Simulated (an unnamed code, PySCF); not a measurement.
Molecule: ethylenediamine, C$_{2}$H$_{8}$N$_{2}$, charge 0, multiplicity 1. SMILES: C(N)CN
Coordinates optimised at B3LYP-D3(BJ)/def2-TZVP (unnamed code):
```xyz
12

N      1.8004     0.4329    -0.2539
C      0.5735     0.1334     0.4836
C     -0.5515    -0.2148    -0.4799
N     -1.7787    -0.5130     0.2575
H      2.5813     0.5552     0.3786
H      1.7040     1.2957    -0.7773
H      0.2389     0.9548     1.1379
H      0.7571    -0.7273     1.1290
H     -0.2619    -1.1016    -1.0463
H     -0.6612     0.6050    -1.2084
H     -2.5003    -0.8544    -0.3651
H     -2.1418     0.3214     0.7042
```

PBE beside other levels, property by property. Correlated levels leave the core frozen unless marked. Open shells are spin-unrestricted. No spin-orbit coupling. No relativistic terms. CBS(X,Y): correlation extrapolated as X^-3; Hartree-Fock from the larger set. [CCSD(T)-MP2]/basis is that difference in the basis named. Rows marked 298 K are enthalpies with B3LYP-D3(BJ) harmonic zero-point and thermal terms. Enthalpies of formation rest on the atoms' values in the G2/97 table (older ones for B and Si), with no core term in the frozen-core levels. Frequencies are from the unnamed code or PySCF. The coupled-cluster column (unnamed code) is a level with limits of its own: (a) RI-MP2/CBS(aug-cc-pVTZ,aug-cc-pVQZ)+[CCSD(T)-MP2]/aug-cc-pVTZ; (b) RI-MP2/CBS(cc-pVTZ,cc-pVQZ)+[CCSD(T)-MP2]/cc-pVTZ.

```tsv
property	PBE/def2-TZVPD (unnamed code)	M06-2X/def2-TZVPD (PySCF)	CAM-B3LYP/def2-TZVPD (unnamed code)	CCSD(T)/cc-pVDZ (unnamed code)	coupled cluster	measured
C-N bond dissociation enthalpy, 298 K, to [NH2] (NH2) + [CH2]CN (kcal/mol)	82.7	86.7	81.5	80.0	86.2 (b)	-
enthalpy of formation at 298 K by atomisation (kcal/mol)	-22.1	0.1	-7.5	87.4	-3.2 (a)	-4.3
C-C bond dissociation enthalpy, 298 K, to [CH2]N + [CH2]N (kcal/mol)	67.1	74.5	66.9	74.2	75.3 (a)	-
```

Measured values: CRC Handbook, as tabulated in the package chemicals; they hold spin-orbit effects, and any other conformers, which all levels lack, and core correlation, which the frozen-core levels lack. This is an older compilation, not checked against later work.

As the rows show:
- C-N bond dissociation enthalpy, 298 K, to [NH2] (NH2) + [CH2]CN: PBE lies 3.5 kcal/mol below coupled cluster.
- enthalpy of formation at 298 K by atomisation: PBE lies 17.8 kcal/mol below the measured value.
- C-C bond dissociation enthalpy, 298 K, to [CH2]N + [CH2]N: PBE lies 8.2 kcal/mol below coupled cluster.
